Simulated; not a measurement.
Input file:

```yaml
crystal:
  periodic: [false, false, false]
  atoms:
    - {symbol: Al, position_ang: [0.000000, 0.000000, 0.578264]}
    - {symbol: N, position_ang: [0.000000, 0.000000, -1.304184]}
    - {symbol: H, position_ang: [0.000000, 1.396938, 1.321934]}
    - {symbol: H, position_ang: [0.000000, -1.396938, 1.321934]}
basis:
  gaussian: {orbitals: def2-SVP}
total_charge: 1
correlation: {method: sc_nevpt2, electrons: outside_noble_gas, active_space: {window: {electrons: 3, orbitals: 3}}}
magnetization: {spin_polarized: true, initial_magnetization: 1}
```

```sh
$ dft run in.yaml --threads 1 --pin off --events-out ev --progress --plain --max-ram 2393MiB
```

(1) What does the program do with this input?

Answers

(1) Refused. The input was made wrong on purpose (active space on unrestricted orbitals), so the run isn't a sound calculation of what was asked.
```
Error: invalid value for `correlation.active_space`: it starts from restricted Hartree–Fock orbitals; set hamiltonian.xc: hf without magnetization.spin_polarized
```

The calculation behind this (4 atoms in its input) lasted 0.03 s of wall time on one thread of Arm Neoverse V2. The host was shared with other jobs. The program was a development build.
